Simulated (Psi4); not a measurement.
# C3H2Cl+ (SMILES Clc1c[cH+]1): B3LYP/6-31G(d) (spherical functions)

What is the vertical electron affinity of C3H2Cl+ at B3LYP/6-31G* (spherical functions)? 

The results are computed with Psi4 1.11.

## (1) The molecule

C3H2Cl+: 6 atoms, total charge +1, spin state singlet. As SMILES, `Clc1c[cH+]1`. The shape is that of a GFN2-xTB optimisation.

Bond lengths: Cl1–C2 1.604 Å, C2–C3 1.404 Å, C2–C4 1.404 Å, C3–C4 1.365 Å, C3–H5 1.073 Å, C4–H6 1.073 Å. Angles: Cl1–C2–C3 151.0°, Cl1–C2–C4 150.9°, C3–C2–C4 58.2°, C2–C3–C4 60.9°, C2–C4–C3 60.9°, C2–C3–H5 149.8°, C4–C3–H5 149.3°, C2–C4–H6 150.0°, C3–C4–H6 149.1°.

## (2) Energy and forces at B3LYP/6-31G(d) (spherical functions)

input.inp

```
memory 1600 mb

molecule system {
  1 1
  Cl    -1.712360     0.234760     1.574360
  C     -0.537840     0.073070     0.494030
  C      0.580460    -0.609750    -0.010800
  C      0.141200     0.510920    -0.654370
  H      1.279280    -1.420880     0.056040
  H      0.249260     1.211880    -1.459260
  units angstrom
  symmetry c1
}

set {
  basis                6-31G*
  puream               true
  e_convergence        1e-09
  d_convergence        1e-08
  scf_type             pk
  dft_radial_points    99
  dft_spherical_points 590
}

gradient("b3lyp")
```

The run is started by

```
$ psi4 -n 1 input.inp input.out
```

input.out:

```text
Psi4 1.11 release

gradient() will perform analytic gradient computation.

   => Loading Basis Set <=

    Name: 6-31G*
    Role: ORBITAL
    Keyword: BASIS

         ---------------------------------------------------------
                                   SCF
                              RKS Reference
                        1 Threads,   1525 MiB Core
         ---------------------------------------------------------

  ==> Geometry <==

    Molecular point group: c1
    Full point group: C1

    Geometry (in Angstrom), charge = 1, multiplicity = 1:

[... 140 lines left out ...]
                        Total Energy        Delta E     RMS |[F,P]|
[... 4 lines left out ...]
   @RKS iter   3:  -575.31551910794883   -1.00084e-01   1.06783e-03 ADIIS/DIIS
[... 3 lines left out ...]
   @RKS iter   7:  -575.31851455506023   -1.14202e-07   2.10523e-06 DIIS
[... 3 lines left out ...]
  Energy and wave function converged.
[... 38 lines left out ...]
    One-Electron Energy =               -1033.9586503171140066
[... 3 lines left out ...]
    VV10 Nonlocal Energy =                  0.0000000000000000
[... 17 lines left out ...]
 Dipole Z            :          2.3037457           -3.4348790           -1.1311333
[... 84 lines left out ...]
    Radial Scheme          =       TREUTLER
    Pruning Scheme         =           NONE
    Nuclear Scheme         =       TREUTLER

    Blocking Scheme        =         OCTREE
    BS radius alpha        =              1
    Pruning alpha          =              1
    Radial Points          =             99
    Spherical Points       =            590
    Total Points           =         327875
    Total Blocks           =           2450
    Max Points             =            256
    Max Functions          =             63
    Weights Tolerance      =       1.00E-15

  -Total Gradient:
     Atom            X                  Y                   Z
    ------   -----------------  -----------------  -----------------
       1        0.018085595092    -0.002445913414    -0.016648017976
       2       -0.044089421628     0.005900401568     0.040680284071
       3        0.022545048451    -0.017428227345    -0.006698700782
       4        0.010362710096     0.013049953870    -0.023811264240
       5       -0.005951404524     0.006701769306    -0.000261118280
       6       -0.000952076541    -0.005778056153     0.006738378366

	total time  =          2 seconds =       0.03 minutes

    Psi4 run time: 0:00:06.35
```

It took 7.2 s on 1 thread of Intel Xeon 6975P-C (Granite Rapids), shared host; peak memory 0.79 GiB.

## (3) Doublet neutral C3H2Cl at the same level

job.inp

```
memory 1600 mb

molecule {
  0 2
  Cl    -1.712360     0.234760     1.574360
  C     -0.537840     0.073070     0.494030
  C      0.580460    -0.609750    -0.010800
  C      0.141200     0.510920    -0.654370
  H      1.279280    -1.420880     0.056040
  H      0.249260     1.211880    -1.459260
  symmetry c1
}

set basis 6-31G*
set reference uks
set puream true
set e_convergence 1e-09
set d_convergence 1e-08
set scf_type pk
set dft_radial_points 99
set dft_spherical_points 590
set maxiter 200

e, wfn = gradient("b3lyp", return_wfn=True)
oeprop(wfn, "MULLIKEN_CHARGES", "LOWDIN_CHARGES", "MAYER_INDICES", title="B3LYP")
print_variables()
```

The run is started by

```
$ psi4 -n 1 job.inp job.out
```

job.out:

```text
Psi4 1.11 release

gradient() will perform analytic gradient computation.

   => Loading Basis Set <=

    Name: 6-31G*
    Role: ORBITAL
    Keyword: BASIS

         ---------------------------------------------------------
                                   SCF
                              UKS Reference
                        1 Threads,   1525 MiB Core
         ---------------------------------------------------------

  ==> Geometry <==

    Molecular point group: c1
    Full point group: C1

    Geometry (in Angstrom), charge = 0, multiplicity = 2:

[... 92 lines left out ...]
    Weights Tolerance      =       1.00E-15
[... 53 lines left out ...]
   @UKS iter   4:  -575.49936873367380   -4.10474e-02   1.56272e-03 ADIIS/DIIS
[... 5 lines left out ...]
   @UKS iter  10:  -575.50505512255666   -4.57492e-08   4.02040e-06 DIIS
[... 5 lines left out ...]
   @UKS iter  16:  -575.50505515938323   -1.81785e-10   5.58442e-08 DIIS
[... 13 lines left out ...]
   @S^2 Observed:                7.779242709E-01
[... 54 lines left out ...]
    One-Electron Energy =               -1043.3159050981994369
[... 28 lines left out ...]
 Dipole X            :         -3.8136483            3.7384737           -0.0751745
[... 233 lines left out ...]
  "SCF TOTAL ENERGY"            =>    -575.505055159644
[... 5 lines left out ...]
  Array Variable Map:
  ----------------------------------------------------------------------------
  "CURRENT DIPOLE"              =>      -0.075174542435 ... 0.071177586018 1 by 3
  "CURRENT GRADIENT"            =>       0.038126565049 ... -0.000231988500 6 by 3
  "DFT TOTAL GRADIENT"          =>       0.038126565049 ... -0.000231988500 6 by 3
  "SCF DIPOLE"                  =>      -0.075174542435 ... 0.071177586018 1 by 3
  "SCF TOTAL ENERGIES"          =>    -575.571519353441 ... -575.505055159644 1 by 19
  "SCF TOTAL GRADIENT"          =>       0.038126565049 ... -0.000231988500 6 by 3

    Psi4 run time: 0:00:13.74
```

It took 15 s on 1 thread of Intel Xeon 6975P-C (Granite Rapids), shared host; peak memory 0.79 GiB.

## (4) What came out

At B3LYP/6-31G* (spherical functions):

| quantity | value |
| --- | --- |
| singlet C3H2Cl+: total energy | -575.31851 Eh |
| singlet C3H2Cl+: HOMO energy | -14.72 eV |
| singlet C3H2Cl+: LUMO energy | -7.74 eV |
| singlet C3H2Cl+: HOMO–LUMO gap | 6.99 eV |
| singlet C3H2Cl+: largest force on an atom | 3.100 eV/Å |
| doublet neutral C3H2Cl: total energy | -575.50506 Eh |
| doublet neutral C3H2Cl: dipole moment | 0.26 D |
| doublet neutral C3H2Cl: HOMO energy (highest over α and β) | -2.47 eV |
| doublet neutral C3H2Cl: LUMO energy (lowest over α and β) | -0.76 eV |
| doublet neutral C3H2Cl: ⟨S²⟩ | 0.778 |
| doublet neutral C3H2Cl: largest force on an atom | 6.121 eV/Å |
| vertical electron affinity (to the doublet neutral) | 5.076 eV |

At fixed nuclei the extra electron is bound by 5.08 eV (117 kcal/mol). The largest force (singlet C3H2Cl+) is 3.10 eV/Å: the shape isn't a stationary point for this species at this level. Mulliken charges (doublet neutral C3H2Cl) run from -0.19 on C4 to +0.15 on H5.
